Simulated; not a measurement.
# C2H4F2O: harmonic frequencies at the relaxed geometry from a Python script

The task is harmonic frequencies at the relaxed geometry, for C2H4F2O. SMILES: COC(F)F.

Program: an electronic-structure code through its Python package. Level of theory: PBE0/6-31G*. These are calculated values, not measurements.

### Step 1. The system

Bond lengths: C1–O2 1.383 Å, O2–C3 1.405 Å, C3–F4 1.329 Å, C3–F5 1.381 Å, C1–H6 1.169 Å, C1–H7 1.093 Å, C1–H8 1.035 Å, C3–H9 1.095 Å. Angles: C1–O2–C3 110.5°, O2–C1–H6 108.4°, O2–C1–H7 109.0°, O2–C1–H8 113.5°, H6–C1–H7 104.8°, H6–C1–H8 109.7°, H7–C1–H8 111.1°, O2–C3–F4 109.3°, O2–C3–F5 105.8°, O2–C3–H9 116.8°, F4–C3–F5 102.7°, F4–C3–H9 113.3°, F5–C3–H9 107.7°.

The script holds or builds the structure itself.

### Step 2. Script

The input, c2h4f2o_freq.py:

```python
# -*- coding: utf-8 -*-
"""Harmonic frequencies of C2H4F2O at its relaxed geometry."""

import itertools

import dft as az
from ase import Atoms
from ase.data import atomic_numbers, covalent_radii
from ase.thermochemistry import IdealGasThermo
import numpy as np

geometry_ang = [
    ("C", [-0.5206, -0.4158, -0.9759]),
    ("O", [0.6627, 0.1137, -0.4934]),
    ("C", [0.5449, 0.4166, 0.8737]),
    ("F", [0.3256, -0.7038, 1.555]),
    ("F", [1.8113, 0.7803, 1.2887]),
    ("H", [-1.3653, 0.38, -0.8343]),
    ("H", [-0.4371, -0.5441, -2.0579]),
    ("H", [-0.7946, -1.3016, -0.5154]),
    ("H", [-0.1385, 1.2284, 1.1425]),
]
mol = az.Crystal.molecule()
for symbol, xyz in geometry_ang:
    mol = mol.atom(symbol, xyz)

setup = (
    mol.calculation()
    .basis(gaussian="6-31G*")
    .functional("PBE0")
)
symbols = [site.symbol for site in mol.cartesian_sites]
start = np.array([site.position_ang for site in mol.cartesian_sites], dtype=float)
data = setup.relax(force_tolerance=0.003).run(threads=1, pin="off").report
end = np.array(data["positions_ang"])

# pairs closer than 1.2 times the sum of covalent radii, before or after
radius = [covalent_radii[atomic_numbers[s]] for s in symbols]
span = lambda where, i, j: np.linalg.norm(where[i] - where[j])
bonded = [(i, j) for i, j in itertools.combinations(range(len(symbols)), 2) if min(span(start, i, j), span(end, i, j)) < 1.2 * (radius[i] + radius[j])]
print("pair        before    after (A)")
for i, j in bonded:
    print(f"{symbols[i]}{i}-{symbols[j]}{j}".ljust(10), f"{span(start, i, j):8.4f} {span(end, i, j):8.4f}")
for first, second in list(itertools.combinations(bonded, 2)):
    shared = set(first) & set(second)
    if shared and symbols[(j := shared.pop())] != "H":
        i, k = sorted((set(first) | set(second)) - {j})
        u, v = end[i] - end[j], end[k] - end[j]
        angle = np.degrees(np.arccos(np.clip(u @ v / np.linalg.norm(u) / np.linalg.norm(v), -1, 1)))
        print(f"final angle {symbols[i]}{i}-{symbols[j]}{j}-{symbols[k]}{k}: {angle:.2f} deg")

# same settings at the minimum
minimum = az.Crystal.molecule()
for symbol, place in zip(symbols, end):
    minimum = minimum.atom(symbol, place.tolist())
vibrating = (
    minimum.calculation()
    .basis(gaussian="6-31G*")
    .functional("PBE0")
    .phonons(temperatures=(298.15, 498.15, 100))
)
vib = vibrating.run(threads=1, pin="off").report["vibrations"]
sums = vib["harmonic_sums"]
modes = [m["omega_inv_cm"] for m in sums["modes_at_gamma"] if m["rigid_motion"] == "no"]
print("frequencies (1/cm):", " ".join(f"{w:.0f}" for w in modes))
print("imaginary modes:", sum(w < 0 for w in modes), " zero-point energy:", round(sums["zero_point_energy_ev"], 4), "eV")
# rigid rotor and ideal gas, symmetry number taken as one
gas = IdealGasThermo(vib_energies=[w / 8065.544 for w in modes if w > 0], geometry="linear" if len(modes) == 3 * len(symbols) - 5 else "nonlinear",
                     atoms=Atoms(symbols, positions=end), symmetrynumber=1, spin=0.0)
print(f"H(298 K) - E = {gas.get_enthalpy(298.15, verbose=False):.4f} eV")
print(f"S(298 K, 1 bar) = {96485.33 * gas.get_entropy(298.15, 1e5, verbose=False):.1f} J/(mol K) with symmetry number 1")

# all hydrogen replaced by deuterium
heavier = vibrating.phonons(masses={"H": 2.014102}).run(threads=1, pin="off").report["vibrations"]["harmonic_sums"]
print("deuterated (1/cm):", " ".join(f"{m['omega_inv_cm']:.0f}" for m in heavier["modes_at_gamma"] if m["rigid_motion"] == "no"))
print("zero-point energy falls by", round(sums["zero_point_energy_ev"] - heavier["zero_point_energy_ev"], 4), "eV")
```

### Step 3. What the engine is handed

The engine receives this input (first run):

```yaml
crystal:
  periodic: [false, false, false]
  atoms:
    - { symbol: C, position_ang: [-0.5206, -0.4158, -0.9759] }
    - { symbol: O, position_ang: [0.6627, 0.1137, -0.4934] }
    - { symbol: C, position_ang: [0.5449, 0.4166, 0.8737] }
    - { symbol: F, position_ang: [0.3256, -0.7038, 1.555] }
    - { symbol: F, position_ang: [1.8113, 0.7803, 1.2887] }
    - { symbol: H, position_ang: [-1.3653, 0.38, -0.8343] }
    - { symbol: H, position_ang: [-0.4371, -0.5441, -2.0579] }
    - { symbol: H, position_ang: [-0.7946, -1.3016, -0.5154] }
    - { symbol: H, position_ang: [-0.1385, 1.2284, 1.1425] }
basis:
  gaussian:
    orbitals: "6-31G*"
hamiltonian:
  xc: pbe0
relax:
  f_tol: 0.003
```

### Step 4. Running it

Command:

```
$ python c2h4f2o_freq.py
```

Log:

```text
pair        before    after (A)
C0-O1        1.3832   1.4162
C0-H5        1.1691   1.0993
C0-H6        1.0928   1.0904
C0-H7        1.0353   1.0949
O1-C2        1.4052   1.3552
C2-F3        1.3295   1.3597
C2-F4        1.3814   1.3377
C2-H8        1.0947   1.1000
final angle O1-C0-H5: 111.17 deg
final angle O1-C0-H6: 106.35 deg
final angle O1-C0-H7: 111.22 deg
final angle C0-O1-C2: 113.57 deg
final angle H5-C0-H6: 109.10 deg
final angle H5-C0-H7: 109.26 deg
final angle H6-C0-H7: 109.67 deg
final angle O1-C2-F3: 111.03 deg
final angle O1-C2-F4: 107.25 deg
final angle O1-C2-H8: 113.34 deg
final angle F3-C2-F4: 107.89 deg
final angle F3-C2-H8: 107.46 deg
final angle F4-C2-H8: 109.75 deg
frequencies (1/cm): 110 180 292 481 554 677 1075 1131 1176 1194 1228 1283 1420 1441 1512 1519 1539 3051 3075 3136 3202
imaginary modes: 0  zero-point energy: 1.8149 eV
H(298 K) - E = 1.9837 eV
S(298 K, 1 bar) = 307.6 J/(mol K) with symmetry number 1
deuterated (1/cm): 92 143 266 471 528 663 896 930 990 1020 1041 1095 1108 1129 1203 1257 1327 2192 2268 2324 2376
zero-point energy falls by 0.3695 eV
```

Wall time 4.8 min (1 thread of Arm Neoverse V1, shared host); peak memory 0.28 GiB.

### Step 5. What changed from run to run

The engine's inputs for the other runs:

Run 2, against run 1:

```diff
@@ -4,9 +4,9 @@
-    - { symbol: C, position_ang: [-0.5206, -0.4158, -0.9759] }
-    - { symbol: O, position_ang: [0.6627, 0.1137, -0.4934] }
-    - { symbol: C, position_ang: [0.5449, 0.4166, 0.8737] }
-    - { symbol: F, position_ang: [0.3256, -0.7038, 1.555] }
-    - { symbol: F, position_ang: [1.8113, 0.7803, 1.2887] }
-    - { symbol: H, position_ang: [-1.3653, 0.38, -0.8343] }
-    - { symbol: H, position_ang: [-0.4371, -0.5441, -2.0579] }
-    - { symbol: H, position_ang: [-0.7946, -1.3016, -0.5154] }
-    - { symbol: H, position_ang: [-0.1385, 1.2284, 1.1425] }
+    - { symbol: C, position_ang: [-0.5565192649958174, -0.3686729103688406, -0.9844268612150808] }
+    - { symbol: O, position_ang: [0.6765003151559746, 0.06570117103606675, -0.4397345792106077] }
+    - { symbol: C, position_ang: [0.6037745575923171, 0.3921186340661455, 0.8735476875419648] }
+    - { symbol: F, position_ang: [0.33632933908519635, -0.702527969768451, 1.634394600223754] }
+    - { symbol: F, position_ang: [1.8046079856758133, 0.8592071921451986, 1.2332311598518904] }
+    - { symbol: H, position_ang: [-1.34433058412669, 0.3828923418359123, -0.8326911928691636] }
+    - { symbol: H, position_ang: [-0.3902488133181643, -0.5004652961447947, -2.0539619338701494] }
+    - { symbol: H, position_ang: [-0.8731177509173595, -1.3183469872803617, -0.5409315090596117] }
+    - { symbol: H, position_ang: [-0.16859578415127074, 1.1437938244791248, 1.093572628607004] }
@@ -18,2 +18,5 @@
-relax:
-  f_tol: 0.003
+phonons:
+  temperatures:
+    t_min: 298.15
+    t_max: 498.15
+    t_step: 100.0
```

Run 3, against run 1:

```diff
@@ -4,9 +4,9 @@
-    - { symbol: C, position_ang: [-0.5206, -0.4158, -0.9759] }
-    - { symbol: O, position_ang: [0.6627, 0.1137, -0.4934] }
-    - { symbol: C, position_ang: [0.5449, 0.4166, 0.8737] }
-    - { symbol: F, position_ang: [0.3256, -0.7038, 1.555] }
-    - { symbol: F, position_ang: [1.8113, 0.7803, 1.2887] }
-    - { symbol: H, position_ang: [-1.3653, 0.38, -0.8343] }
-    - { symbol: H, position_ang: [-0.4371, -0.5441, -2.0579] }
-    - { symbol: H, position_ang: [-0.7946, -1.3016, -0.5154] }
-    - { symbol: H, position_ang: [-0.1385, 1.2284, 1.1425] }
+    - { symbol: C, position_ang: [-0.5565192649958174, -0.3686729103688406, -0.9844268612150808] }
+    - { symbol: O, position_ang: [0.6765003151559746, 0.06570117103606675, -0.4397345792106077] }
+    - { symbol: C, position_ang: [0.6037745575923171, 0.3921186340661455, 0.8735476875419648] }
+    - { symbol: F, position_ang: [0.33632933908519635, -0.702527969768451, 1.634394600223754] }
+    - { symbol: F, position_ang: [1.8046079856758133, 0.8592071921451986, 1.2332311598518904] }
+    - { symbol: H, position_ang: [-1.34433058412669, 0.3828923418359123, -0.8326911928691636] }
+    - { symbol: H, position_ang: [-0.3902488133181643, -0.5004652961447947, -2.0539619338701494] }
+    - { symbol: H, position_ang: [-0.8731177509173595, -1.3183469872803617, -0.5409315090596117] }
+    - { symbol: H, position_ang: [-0.16859578415127074, 1.1437938244791248, 1.093572628607004] }
@@ -18,2 +18,7 @@
-relax:
-  f_tol: 0.003
+phonons:
+  temperatures:
+    t_min: 298.15
+    t_max: 498.15
+    t_step: 100.0
+  masses:
+    - { species: H, mass: 2.014102 }
```

### Step 6. Run by run

One row for each of the 3 runs:

| run | kind of run | energy from run 2 (eV) | SCF cycles in all | CPU time (s) |
| --- | --- | --- | --- | --- |
| 1 | relaxation | 0.0000 | 68 | 29 |
| 2 | phonons | 0.0000 | 339 | 130 |
| 3 | phonons | 0.0000 | 339 | 130 |

### Step 7. The relaxation of run 1, step by step

Relaxation path:

```
step  energy from step 1 (eV)  largest force component (eV/Å)
   1                   0.0000                          3.3952
   2                  -0.3105                          1.2139
   3                  -0.3629                          0.2876
   4                  -0.3665                          0.0908
   5                  -0.3673                          0.0253
   6                  -0.3676                          0.0287
   7                  -0.3677                          0.0052
   8                  -0.3677                          0.0028
```

Step 1 is the start.

Before: Bond lengths: C1–O2 1.383 Å, O2–C3 1.405 Å, C3–F4 1.329 Å, C3–F5 1.381 Å, C1–H6 1.169 Å, C1–H7 1.093 Å, C1–H8 1.035 Å, C3–H9 1.095 Å. Angles: C1–O2–C3 110.5°, O2–C1–H6 108.4°, O2–C1–H7 109.0°, O2–C1–H8 113.5°, H6–C1–H7 104.8°, H6–C1–H8 109.7°, H7–C1–H8 111.1°, O2–C3–F4 109.3°, O2–C3–F5 105.8°, O2–C3–H9 116.8°, F4–C3–F5 102.7°, F4–C3–H9 113.3°, F5–C3–H9 107.7°.

After: Bond lengths: C1–O2 1.416 Å, O2–C3 1.355 Å, C3–F4 1.360 Å, C3–F5 1.338 Å, C1–H6 1.099 Å, C1–H7 1.090 Å, C1–H8 1.095 Å, C3–H9 1.100 Å. Angles: C1–O2–C3 113.6°, O2–C1–H6 111.2°, O2–C1–H7 106.4°, O2–C1–H8 111.2°, H6–C1–H7 109.1°, H6–C1–H8 109.3°, H7–C1–H8 109.7°, O2–C3–F4 111.0°, O2–C3–F5 107.2°, O2–C3–H9 113.3°, F4–C3–F5 107.9°, F4–C3–H9 107.5°, F5–C3–H9 109.8°.

### Step 8. Vibrations

Frequencies (cm⁻¹; negative: imaginary): 110, 180, 292, 481, 554, 677, 1075, 1131, 1176, 1194, 1228, 1283, 1420, 1441, 1512, 1519, 1539, 3051, 3075, 3136, 3202.

### Step 9. Outcome

| quantity | value |
| --- | --- |
| runs compared | 3 |
| highest frequency | 3202 cm⁻¹ |
| imaginary modes | 0 |
| zero-point energy | 1.815 eV |

The dearest, run 3, took some 4.4 times as long as run 1. Run 1: After 7 moves the largest shift is 0.102 Å, of atom 9 (H). All frequencies are real, so the geometry is a minimum. The values are harmonic; measured fundamentals also hold anharmonic shifts, mostly downward for stretches. The frequencies are harmonic and unscaled, in a modest basis. The result belongs to the one conformer reached from this start, and soft torsions count as harmonic oscillators. The entropy takes a symmetry number of 1; a symmetric molecule's is lower by R ln(sigma).
